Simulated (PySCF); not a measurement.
**One shape, several levels: C2H8N2 (1,1-dimethylhydrazine)**

Aim: a comparison of 6 runs (B2PLYP/6-31G*, BHLYP/6-31G*, CAM-B3LYP/6-31G*, SVWN5/6-31G*, wB97M-V/6-31G*, wB97X/6-31G*) of C2H8N2 (1,1-dimethylhydrazine). The job is set up through a Python script.

The results are computed with PySCF 2.14.0.

3 further runs of the same task are left out: 3 set aside as unsound or not needed.

## (1) Starting point

The species is C2H8N2 (12 atoms), meant as a singlet with charge 0. SMILES: `CN(C)N`. The coordinates come from a PBE0-D4/def2-TZVP relaxation. This is a higher conformer, about 14 kJ/mol above the lowest found by a separate search.

Bond lengths: C1–N2 1.445 Å, N2–C3 1.445 Å, N2–N4 1.451 Å, C1–H5 1.093 Å, C1–H6 1.103 Å, C1–H7 1.091 Å, C3–H8 1.091 Å, C3–H9 1.093 Å, C3–H10 1.102 Å, N4–H11 1.018 Å, N4–H12 1.018 Å. Some angles: C1–N2–C3 110.4°, C1–N2–N4 106.9°, C3–N2–N4 106.9°, N2–C1–H5 109.8°, N2–C1–H6 112.4°, N2–C1–H7 109.0°, N2–C3–H8 108.9°, N2–C3–H9 109.8°, N2–C3–H10 112.4°, N2–N4–H11 105.1°.

## (2) The energy at B2PLYP/6-31G(d) (spherical functions) (run 1)

job.py reads:

```python
from pyscf import gto, dft, mp

mol = gto.Mole()
mol.atom = '''
C     -1.038782     1.938991    -1.115789
N      0.480727    -0.289317    -0.692849
C      1.788437    -0.109869     1.697106
N     -1.249997    -2.407757    -0.496450
H     -2.000596     1.795674    -2.938959
H     -2.476524     2.211735     0.367174
H      0.195813     3.589270    -1.179454
H      3.043517     1.525557     1.652433
H      2.950146    -1.793652     1.988030
H      0.478101     0.071640     3.306605
H     -2.044003    -2.570802    -2.240157
H     -0.126838    -3.961452    -0.347672
'''
mol.basis = '6-31g*'
mol.unit = 'bohr'
mol.spin = 0
mol.verbose = 3
mol.max_memory = 1860
mol.build()

calc0 = dft.RKS(mol)
calc0.xc = '0.53*HF + 0.47*B88, 0.73*LYP'
calc0.conv_tol = 1e-10
calc0.grids.level = 5
calc0.kernel()
if not calc0.converged:
    calc0 = calc0.newton().run(calc0.mo_coeff, calc0.mo_occ)

pt = mp.MP2(calc0, frozen=4).run()
etot = calc0.e_tot + 0.27 * pt.e_corr
print('PT2 part  %.8f' % (0.27 * pt.e_corr))
print('E = %.10f Eh' % etot)
```

The run is started by

```
OMP_NUM_THREADS=1 python job.py
```

Log:

```text
converged SCF energy = -190.046835610411
E(RMP2) = -190.760926467515  E_corr = -0.7140908571036
E(SCS-RMP2) = -190.753049754675  E_corr = -0.706214144264311
PT2 part  -0.19280453
E = -190.2396401418 Eh
```

It took 16 s on 1 thread of Arm Neoverse V2, shared host; peak memory 0.37 GiB.

## (3) The energy at BHLYP/6-31G(d) (spherical functions) (run 2)

job.py reads:

```python
# CN(C)N
from pyscf import gto, dft

molecule = gto.Mole()
molecule.atom = '''
C     -0.549700     1.026070    -0.590450
N      0.254390    -0.153100    -0.366640
C      0.946400    -0.058140     0.898070
N     -0.661470    -1.274130    -0.262710
H     -1.058670     0.950230    -1.555230
H     -1.310520     1.170400     0.194300
H      0.103620     1.899360    -0.624140
H      1.610560     0.807290     0.874430
H      1.561150    -0.949160     1.052020
H      0.253000     0.037910     1.749780
H     -1.081640    -1.360410    -1.185440
H     -0.067120    -2.096310    -0.183980
'''
molecule.basis = '6-31g*'
molecule.charge = 0
molecule.max_memory = 1860
molecule.verbose = 3
molecule.build()

mf = dft.RKS(molecule, xc='bhandhlyp')
mf.grids.level = 5
mf.conv_tol = 1e-10
mf.kernel()
if not mf.converged:
    mf = mf.newton().run(mf.mo_coeff, mf.mo_occ)

etot = mf.e_tot
print('Final energy', etot)
```

The run is started by

```
OMP_NUM_THREADS=1 python job.py
```

Log:

```text
converged SCF energy = -190.348570827116
Final energy -190.34857082711562
```

Wall time 16 s (1 thread of Arm Neoverse V2, shared host); peak memory 0.37 GiB.

Run 3 isn't shown in full; the table further down has it.

## (4) A single-point energy at SVWN5/6-31G(d) (spherical functions) (run 4)

mol.xyz reads:

```xyz
12
C2H8N2
C     -0.549700     1.026070    -0.590450
N      0.254390    -0.153100    -0.366640
C      0.946400    -0.058140     0.898070
N     -0.661470    -1.274130    -0.262710
H     -1.058670     0.950230    -1.555230
H     -1.310520     1.170400     0.194300
H      0.103620     1.899360    -0.624140
H      1.610560     0.807290     0.874430
H      1.561150    -0.949160     1.052020
H      0.253000     0.037910     1.749780
H     -1.081640    -1.360410    -1.185440
H     -0.067120    -2.096310    -0.183980
```

input.py reads:

```python
from pyscf import gto, dft

molecule = gto.Mole()
molecule.atom = 'mol.xyz'
molecule.basis = '6-31g*'
molecule.max_memory = 1860
molecule.charge = 0
molecule.verbose = 3
molecule.build()

mf = dft.RKS(molecule)
mf.xc = 'svwn'
mf.grids.level = 5
mf.conv_tol = 1e-10
mf.kernel()
if not mf.converged:
    mf = mf.newton().run(mf.mo_coeff, mf.mo_occ)

e_tot = mf.e_tot
print('E = %.10f Eh' % e_tot)
```

The run is started by

```
OMP_NUM_THREADS=1 python input.py
```

Log:

```text
converged SCF energy = -188.797096082066
E = -188.7970960821 Eh
```

It took 10 s on 1 thread of Arm Neoverse V2, shared host; peak memory 0.24 GiB.

Run 5 isn't shown in full; the table further down has it.

## (5) A single-point energy at wB97X/6-31G(d) (spherical functions) (run 6)

calc.py reads:

```python
# CN(C)N
from pyscf import gto, dft

system = gto.M(
    atom=[
    ('C', (-0.549700, 1.026070, -0.590450)),
    ('N', (0.254390, -0.153100, -0.366640)),
    ('C', (0.946400, -0.058140, 0.898070)),
    ('N', (-0.661470, -1.274130, -0.262710)),
    ('H', (-1.058670, 0.950230, -1.555230)),
    ('H', (-1.310520, 1.170400, 0.194300)),
    ('H', (0.103620, 1.899360, -0.624140)),
    ('H', (1.610560, 0.807290, 0.874430)),
    ('H', (1.561150, -0.949160, 1.052020)),
    ('H', (0.253000, 0.037910, 1.749780)),
    ('H', (-1.081640, -1.360410, -1.185440)),
    ('H', (-0.067120, -2.096310, -0.183980)),
],
    basis='6-31g*',
    max_memory=1860,
    verbose=3,
    spin=0,
)

ks = dft.RKS(system, xc='wb97x')
ks.conv_tol = 1e-10
ks.grids.level = 5
ks.kernel()
if not ks.converged:
    ks = ks.newton().run(ks.mo_coeff, ks.mo_occ)

etot = ks.e_tot
print(f'total energy: {etot:.8f} hartree')
```

The run is started by

```
OMP_NUM_THREADS=1 python calc.py
```

Log:

```text
converged SCF energy = -190.422740148152
total energy: -190.42274015 hartree
```

It took 23 s on 1 thread of Arm Neoverse V2, shared host; peak memory 0.37 GiB.

## (6) All runs side by side

```csv
run,level,frozen core orbitals,nlc grid,energy (Eh),dipole moment (D),HOMO energy (eV),LUMO energy (eV),wall time
1,B2PLYP/6-31G* (spherical functions),4,–,-190.239640,0.57,-6.67,3.67,16 s
2,BHLYP/6-31G* (spherical functions),–,–,-190.348571,0.57,-6.71,3.34,16 s
3,CAM-B3LYP/6-31G* (spherical functions),–,–,-190.369194,0.60,-6.67,3.47,22 s
4,SVWN5/6-31G* (spherical functions),–,–,-188.797096,0.71,-3.81,1.26,10 s
5,wB97M-V/6-31G* (spherical functions),–,1,-190.370650,0.59,-7.64,4.39,1.7 min
6,wB97X/6-31G* (spherical functions),–,–,-190.422740,0.60,-7.74,4.68,23 s
```

## (7) Results

```
            quantity          value
 run 6: total energy  -190.42274 Eh
run 6: dipole moment         0.60 D
  run 6: HOMO energy       -7.74 eV
  run 6: LUMO energy        4.68 eV
run 6: HOMO–LUMO gap       12.42 eV
```

The dipole moment (its size) runs from 0.57 D (B2PLYP/6-31G*) to 0.71 D (SVWN5/6-31G*). A double hybrid's value is that of its SCF part. The HOMO–LUMO gap runs from 5.06 eV (SVWN5/6-31G*) to 12.42 eV (wB97X/6-31G*). Totals of different functionals can't be ranked against each other. All runs together took 3.1 min, the longest 1.7 min.
